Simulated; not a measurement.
Input file:

```yaml
crystal:
  periodic: [false, false, false]
  atoms:
    - {symbol: B, position_ang: [-2.928338, 1.333571, 0.050000]}
    - {symbol: H, position_ang: [-3.228338, 1.033571, 0.000000]}
    - {symbol: H, position_ang: [-3.228338, -1.033571, 0.000000]}
    - {symbol: H, position_ang: [-1.180605, 0.000000, 0.000000]}
    - {symbol: Br, position_ang: [0.452395, 0.000000, 0.000000]}
basis:
  gaussian: {orbitals: STO-3G}
magnetization: {spin_polarized: true, initial_magnetization: 1}
hamiltonian: {xc: hf}
accuracy: high
output: {orbitals: {seedname: orbitals}}
```

```sh
$ dft run in.yaml --threads 1 --pin off --events-out ev --progress --plain --max-ram 2393MiB
```

(1) One thing in this input was set wrong on purpose, beside settings that are merely unusual. What is the gravest fault, and what does the program do?

Answers

(1) Atoms on top of each other. How the run ends: converged.
```
333 factors; integrals over basis functions are off by at most 1.6e-8 eV
mean field evaluation 1: about -69894.5772 eV, gradient 1.5e1 eV
mean field evaluation 2: about -69894.6156 eV, gradient 1.5e1 eV
mean field evaluation 4: about -69900.7017 eV, gradient 7.0e0 eV
mean field evaluation 8: about -69903.0469 eV, gradient 1.5e0 eV
mean field evaluation 16: about -69903.1349 eV, gradient 1.2e-2 eV
mean field evaluation 32: about -69902.4700 eV, gradient 5.3e-1 eV
mean field evaluation 64: about -69902.4836 eV, gradient 6.7e-1 eV
mean field evaluation 96: about -69903.1279 eV, gradient 2.0e-2 eV
mean field evaluation 128: about -69903.1161 eV, gradient 3.8e-2 eV
mean field evaluation 160: about -69903.3379 eV, gradient 6.3e-2 eV
mean field evaluation 192: about -69903.3227 eV, gradient 4.0e-2 eV
mean field evaluation 224: about -69900.6011 eV, gradient 1.0e1 eV
mean field evaluation 256: about -69903.3439 eV, gradient 6.7e-2 eV
mean field evaluation 288: about -69903.3083 eV, gradient 3.4e-1 eV
mean field evaluation 320: about -69903.0873 eV, gradient 1.3e-1 eV
mean field evaluation 352: about -69903.1297 eV, gradient 6.3e-2 eV
mean field -69903.38428891 eV, -2568.9019904016 hartree, gradient 3.9e-8 eV, S^2 1.734931; 9 other end points of the search recorded, 0 dependent functions left out
reference -69903.38428891 eV, -2568.9019904016 hartree; 22, 21 occupied and 4, 5 virtual orbitals, 333 factors
Total energy: -69903.38428891 eV, -2568.9019904016 hartree
```

Cost: the calculation behind this (5 atoms in its input) needed 1.1 s of wall time on one thread of Arm Neoverse V2. The host was shared, and the program was a development build.
